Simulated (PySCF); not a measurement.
# C₃H₆ClFO: NMR shifts, electronic excitations and K edges in gas and solvents, part 2 of 2

PySCF 2.14.0. Atoms count from 0. The steps go on from the part before.

## Step 6: TDDFT and polarisability: CAM-B3LYP/def2-SVPD in dichloromethane

What the job is given:

```
{"job": {"kind": "uv", "xc": "CAM-B3LYP", "basis": "def2-SVPD", "solvent": "dichloromethane", "nstates": 6, "ntriplets": 0}, "charge": 0, "multiplicity": 1}
C     -1.807393     0.125995     0.596716
O     -0.827384    -0.022556    -0.385214
C      0.462065    -0.088481     0.125496
C      1.422750    -0.087339    -1.039130
F      1.395517     1.102787    -1.673330
Cl     3.072210    -0.404546    -0.437768
H     -1.670331     1.058579     1.178191
H     -2.782367     0.166641     0.092905
H     -1.813791    -0.722946     1.308858
H      0.703374     0.780979     0.769859
H      0.628185    -1.006776     0.723321
H      1.178917    -0.880370    -1.761981
```

With the program's defaults for keys left out, this is: TDDFT CAM-B3LYP/def2-SVPD, vertical, IEF-PCM dichloromethane (non-equilibrium linear response), core orbitals frozen in the response.

The program printed:

```text
coarse grid: 10776 points
cycle   1  E = -752.5404370795  dE =  7.584e-01  |g| = 7.238e-01  |ddm| = 4.195e+00
cycle   2  E = -752.4980663718  dE =  4.237e-02  |g| = 9.127e-01  |ddm| = 1.553e+00
cycle   3  E = -752.6450738833  dE = -1.470e-01  |g| = 5.245e-02  |ddm| = 8.142e-01
cycle   4  E = -752.6454934990  dE = -4.196e-04  |g| = 2.711e-02  |ddm| = 1.055e-01
cycle   5  E = -752.6456520986  dE = -1.586e-04  |g| = 6.081e-03  |ddm| = 3.857e-02
cycle   6  E = -752.6456614598  dE = -9.361e-06  |g| = 8.955e-04  |ddm| = 1.121e-02
final grid: 100416 points
cycle   7  E = -752.7454772520  dE = -2.746e-05  |g| = 3.935e-03  |ddm| = 4.906e-02
cycle   8  E = -752.7454772872  dE = -3.519e-08  |g| = 4.203e-03  |ddm| = 9.357e-03
cycle   9  E = -752.7454804459  dE = -3.159e-06  |g| = 4.582e-04  |ddm| = 3.715e-03
cycle  10  E = -752.7454804843  dE = -3.843e-08  |g| = 1.473e-04  |ddm| = 6.163e-04
cycle  11  E = -752.7454804896  dE = -5.345e-09  |g| = 1.813e-05  |ddm| = 2.515e-04
cycle  12  E = -752.7454804897  dE = -1.016e-10  |g| = 9.739e-06  |ddm| = 3.994e-05
converged SCF energy = -752.7454804897

Static polarisability (au): isotropic 72.950, principal 65.292 67.940 85.619

Singlet excitations
state   eV       nm        f      main configurations
  1   7.4085    167.4   0.01723   H->L 0.57, H->L+1 0.30
  2   7.5689    163.8   0.00184   H-1->L 0.81
  3   7.9036    156.9   0.00563   H-2->L 0.44, H->L+1 0.26, H->L 0.10
  4   8.1483    152.2   0.01600   H-2->L 0.37, H->L+1 0.19, H->L 0.15
  5   8.5392    145.2   0.03346   H->L+2 0.58, H->L+1 0.11, H->L+3 0.10
  6   8.5475    145.1   0.01862   H->L+3 0.52, H->L+4 0.26, H->L+5 0.10
```

Wall time 45 s (1 thread, shared host).

Key values: HOMO -9.30 eV, LUMO 1.28 eV; lowest singlet 7.41 eV.

## Step 7: Excited states and response: CAM-B3LYP/def2-SVPD in methanol

The job, as its differences from that of step 6:

```diff
@@ -1,2 +1,2 @@
-{"job": {"kind": "uv", "xc": "CAM-B3LYP", "basis": "def2-SVPD", "solvent": "dichloromethane", "nstates": 6, "ntriplets": 0}, "charge": 0, "multiplicity": 1}
+{"job": {"kind": "uv", "xc": "CAM-B3LYP", "basis": "def2-SVPD", "solvent": "methanol", "nstates": 6, "ntriplets": 0}, "charge": 0, "multiplicity": 1}
 C     -1.807393     0.125995     0.596716
```

Method: TDDFT CAM-B3LYP/def2-SVPD, vertical, IEF-PCM methanol (non-equilibrium linear response), core orbitals frozen in the response.

The program printed:

```text
coarse grid: 10776 points
cycle   1  E = -752.5420714364  dE =  7.568e-01  |g| = 7.219e-01  |ddm| = 4.195e+00
cycle   2  E = -752.5010677094  dE =  4.100e-02  |g| = 9.070e-01  |ddm| = 1.545e+00
cycle   3  E = -752.6461279559  dE = -1.451e-01  |g| = 5.241e-02  |ddm| = 8.103e-01
cycle   4  E = -752.6465487504  dE = -4.208e-04  |g| = 2.703e-02  |ddm| = 1.056e-01
cycle   5  E = -752.6467065304  dE = -1.578e-04  |g| = 5.954e-03  |ddm| = 3.799e-02
cycle   6  E = -752.6467155682  dE = -9.038e-06  |g| = 8.779e-04  |ddm| = 1.115e-02
final grid: 100416 points
cycle   7  E = -752.7465255410  dE = -2.746e-05  |g| = 3.936e-03  |ddm| = 4.896e-02
cycle   8  E = -752.7465255827  dE = -4.175e-08  |g| = 4.203e-03  |ddm| = 9.373e-03
cycle   9  E = -752.7465287399  dE = -3.157e-06  |g| = 4.568e-04  |ddm| = 3.713e-03
cycle  10  E = -752.7465287782  dE = -3.829e-08  |g| = 1.467e-04  |ddm| = 6.139e-04
cycle  11  E = -752.7465287835  dE = -5.336e-09  |g| = 1.789e-05  |ddm| = 2.523e-04
cycle  12  E = -752.7465287836  dE = -1.044e-10  |g| = 9.850e-06  |ddm| = 4.046e-05
converged SCF energy = -752.7465287836

Static polarisability (au): isotropic 75.561, principal 68.452 70.652 87.580

Singlet excitations
state   eV       nm        f      main configurations
  1   7.4114    167.3   0.01453   H->L 0.55, H->L+1 0.31
  2   7.5740    163.7   0.00178   H-1->L 0.82
  3   7.9103    156.7   0.00509   H-2->L 0.42, H->L+1 0.26, H->L 0.11
  4   8.1539    152.1   0.01469   H-2->L 0.39, H->L+1 0.17, H->L 0.16
  5   8.5373    145.2   0.04638   H->L+3 0.45, H->L+2 0.19, H->L+4 0.16
  6   8.5522    145.0   0.00549   H->L+2 0.40, H->L+4 0.26, H->L+1 0.13
```

Wall time 36 s (1 thread, shared host).

In short: HOMO -9.28 eV, LUMO 1.28 eV; lowest singlet 7.41 eV.

## Step 8: K-edge absorption: BHandHLYP/def2-SVPD+aug-pcX-1+pcseg-1

The job, as its differences from that of step 7:

```diff
@@ -1,2 +1,2 @@
-{"job": {"kind": "uv", "xc": "CAM-B3LYP", "basis": "def2-SVPD", "solvent": "methanol", "nstates": 6, "ntriplets": 0}, "charge": 0, "multiplicity": 1}
+{"job": {"kind": "xas", "xc": "BHandHLYP", "basis": {"default": "aug-pcX-1", "H": "pcseg-1", "Cl": "def2-SVPD"}}, "charge": 0, "multiplicity": 1}
 C     -1.807393     0.125995     0.596716
```

With the program's defaults for keys left out, this is: core-valence-separated TDA BHandHLYP/aug-pcX-1 H:pcseg-1 Cl:def2-SVPD, K edges, non-relativistic, gas phase.

The program printed:

```text
coarse grid: 10776 points
cycle   1  E = -752.6906453938  dE =  7.731e-01  |g| = 7.202e-01  |ddm| = 3.618e+00
cycle   2  E = -752.6709157962  dE =  1.973e-02  |g| = 8.427e-01  |ddm| = 1.273e+00
cycle   3  E = -752.7902041936  dE = -1.193e-01  |g| = 4.878e-02  |ddm| = 6.577e-01
cycle   4  E = -752.7905754975  dE = -3.713e-04  |g| = 2.303e-02  |ddm| = 7.429e-02
cycle   5  E = -752.7906837373  dE = -1.082e-04  |g| = 7.060e-03  |ddm| = 3.192e-02
cycle   6  E = -752.7906949458  dE = -1.121e-05  |g| = 1.072e-03  |ddm| = 9.850e-03
cycle   7  E = -752.7906952614  dE = -3.156e-07  |g| = 4.897e-04  |ddm| = 1.996e-03
final grid: 100416 points
cycle   8  E = -752.8499874543  dE = -7.457e-05  |g| = 3.327e-03  |ddm| = 2.935e-02
cycle   9  E = -752.8499876415  dE = -1.872e-07  |g| = 2.891e-03  |ddm| = 5.198e-03
cycle  10  E = -752.8499891387  dE = -1.497e-06  |g| = 4.563e-04  |ddm| = 2.572e-03
cycle  11  E = -752.8499891674  dE = -2.866e-08  |g| = 1.774e-04  |ddm| = 4.330e-04
cycle  12  E = -752.8499891737  dE = -6.274e-09  |g| = 1.707e-05  |ddm| = 1.531e-04
cycle  13  E = -752.8499891737  dE = -9.209e-11  |g| = 1.028e-05  |ddm| = 3.759e-05
converged SCF energy = -752.8499891737

C K edge
   eV          f      from atoms
  286.672   0.03040   C0
  286.871   0.07062   C3
  287.017   0.03880   C2
  287.276   0.00730   C0
  287.602   0.03557   C0
  287.661   0.03732   C0
  287.924   0.03405   C2
  288.035   0.02057   C2
  288.494   0.00979   C2
  288.966   0.00474   C0
  288.975   0.06039   C3
  289.030   0.00346   C0
  289.045   0.00320   C2
  289.153   0.00625   C2
  289.355   0.00035   C2
  289.368   0.00243   C0

O K edge
   eV          f      from atoms
  533.775   0.00937   O1
  534.281   0.01085   O1
  534.681   0.02362   O1
  535.011   0.00275   O1
  535.174   0.00726   O1
  535.384   0.00530   O1
  535.835   0.00592   O1
  536.059   0.00431   O1

F K edge
   eV          f      from atoms
  686.055   0.03544   F4
  686.875   0.00425   F4
  687.547   0.00793   F4
  687.973   0.00240   F4
  688.268   0.00197   F4
  688.378   0.00160   F4
  688.772   0.00218   F4
  689.246   0.00070   F4
```

Wall time 41 s (1 thread, shared host).

## Step 9: Run by run: NMR shifts

Shifts (ppm) of some atoms, chosen among heavy atoms and hydrogens apart, with basis size and wall time:

```tsv
run	C3	C2	C0	H11	H10	O1	F4	functions	time
PBE0/pcSseg-1 in dichloromethane	107.2	79.1	60.0	6.17	3.41	24.5	-155.6	139	19 s
PBE0/pcSseg-1 in methanol	107.5	79.1	60.1	6.20	3.45	24.6	-156.1	139	17 s
```

The continuum's effect on the ground state:

```tsv
solvent	ε	polarisation energy (Eh)	μ (D)
dichloromethane	8.93	-0.0070	3.09
methanol	32.61	-0.0082	3.15
```

## Step 10: Comparing the runs: electronic excitations

Excitations and ground-state properties, with basis size and wall time:

```tsv
run	lowest singlet (eV)	brightest (eV)	f	gap (eV)	α (Å³)	μ (D)	functions	time
CAM-B3LYP/def2-SVPD	7.41	7.41	0.022	10.69	8.72	2.62	181	46 s
CAM-B3LYP/def2-SVPD in dichloromethane	7.41	8.54	0.033	10.58	10.81	3.18	181	45 s
CAM-B3LYP/def2-SVPD in methanol	7.41	8.54	0.046	10.56	11.20	3.28	181	36 s
```

The continuum's effect on the ground state:

```tsv
solvent	ε	polarisation energy (Eh)	μ (D)
dichloromethane	8.93	-0.0077	3.18
methanol	32.61	-0.0091	3.28
```

## Step 11: Results

What follows sums up all 2 parts.

```
                                                                               quantity                                                  value
                                                                            point group                                                     C1
                                                   rotational constants (main isotopes)                                   6.50, 1.40, 1.21 GHz
                                ¹³C shifts against TMS (PBE0/pcSseg-1, dichloromethane)                                  107.2, 79.1, 60.0 ppm
¹H shifts against TMS (PBE0/pcSseg-1, dichloromethane, means over atoms taken as alike)                             6.17, 3.48, 3.45, 3.41 ppm
                                ¹⁷O shifts against H2O (PBE0/pcSseg-1, dichloromethane)                                               24.5 ppm
                              ¹⁹F shifts against CFCl3 (PBE0/pcSseg-1, dichloromethane)                                             -155.6 ppm
                                      shieldings of Cl (PBE0/pcSseg-1, dichloromethane)                                          Cl5 746.6 ppm
                                                   lowest singlet (CAM-B3LYP/def2-SVPD)                            7.41 eV (167 nm), f = 0.022
                                                                               C K edge  first line 286.67 eV, strongest 286.87 eV (f = 0.071)
                                                                               O K edge  first line 533.77 eV, strongest 534.68 eV (f = 0.024)
                                                                               F K edge  first line 686.05 eV, strongest 686.05 eV (f = 0.035)
                                                               range of the shift of F4                                   -156.1 to -155.6 ppm
                                                            range of the lowest singlet                                        7.41 to 7.41 eV
```

In words: Over 4 steps the energy fell by 0.041 eV; of the close pairs, O1–C2 changed most, 1.404 to 1.388 Å. H11 (hydrogen on an sp3 CH bonded to Cl and F) lies farthest downfield among hydrogen, at 6.17 ppm; its carbon carries Cl and F, an electronegative neighbour. At PBE0/pcSseg-1: The widest tensor belongs to Cl5: span 591 ppm, with a paramagnetic part of -399 ppm. The lowest singlet, at 7.41 eV, is HOMO→LUMO 0.87 and is weak. At the C edge the strongest single line lifts a 1s electron of C3 into several orbitals, led by LUMO+3 (weight 0.26), 0.2 eV above the first line. At the O edge the strongest single line lifts a 1s electron of O1 into several orbitals, led by LUMO+1 (weight 0.39), 0.9 eV above the first line. At the F edge the strongest single line lifts a 1s electron of F4 into several orbitals, led by LUMO+6 (weight 0.18), and it is the first line. Absolute edge energies from this method are off by several eV; spacings are better. Among the atoms with a shift in every run: In ppm, F4 moves most: its shift spreads over 0.5 ppm, from -156.1 (PBE0/pcSseg-1 in methanol) to -155.6 (PBE0/pcSseg-1 in dichloromethane).
